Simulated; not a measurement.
The same path of CH5B + ClH (9 atoms, charge 0, multiplicity 1) was run twice with different band settings. Lost on the way: B1–H2, Cl8–H9. Made: B1–Cl8, H2–H9.

Theory: RKS revPBE-D4/def2-SVP.

Relaxed end points:

```xyz
9
Properties=species:S:1:pos:R:3
B 0.078 -0.117 0.026
H 0.113 -0.362 1.232
C 1.406 -0.055 -0.796
H 1.584 -1.117 -1.101
H 1.331 0.522 -1.739
H 2.302 0.262 -0.227
H -1.020 -0.127 -0.498
Cl -0.136 2.529 0.995
H -0.044 1.390 1.636
```

```xyz
9
Properties=species:S:1:pos:R:3
B 0.018 0.818 -0.697
H 0.119 -0.586 2.756
C 1.396 0.135 -0.975
H 1.397 -0.860 -0.470
H 1.491 -0.098 -2.059
H 2.282 0.705 -0.638
H -1.039 0.342 -1.069
Cl -0.098 2.342 0.201
H 0.047 0.125 2.481
```

Common settings: spring 5.0 eV/Å²; optimiser quadratic models (default); start path through a guess of the saddle point; force threshold 0.03 eV/Å; iteration limit 60; end points relaxed.

| run | movable images | climbing image |
| --- | --- | --- |
| 1 | 7 | yes |
| 2 | 6 | no |

Problem. What does each run give, and how far can it be trusted?

Solution. Run 1: converged after 16 iterations, highest image 0.095 eV above the first end. A vibrational analysis at the climbing image gives one clearly imaginary mode, 347i cm⁻¹: a first-order saddle point.
Run 2: converged after 12 iterations, highest image 0.041 eV above the first end. No image climbed, so the highest image needn't sit at the top of the path.
The orbitals stay closed-shell, which can raise the energy where a bond breaks towards radicals; this wasn't checked here.

Wall time of the runs: revPBE-D4/def2-SVP relaxation (2 runs, 9 atoms), 15 to 42 s each; revPBE-D4/def2-SVP vibrational analysis, 60 s; revPBE-D4/def2-SVP path search (2 runs, 9 atoms), 2.3 to 3.5 min each. They ran on one thread of Arm Neoverse V1. Launch command: `dft run input.yaml --threads 1 --pin off --max-ram 2048MiB --backend cpu --events-out ev --progress --plain --runs-dir out`. This isn't a like-for-like benchmark. The hosts were shared, and the program was a development build.
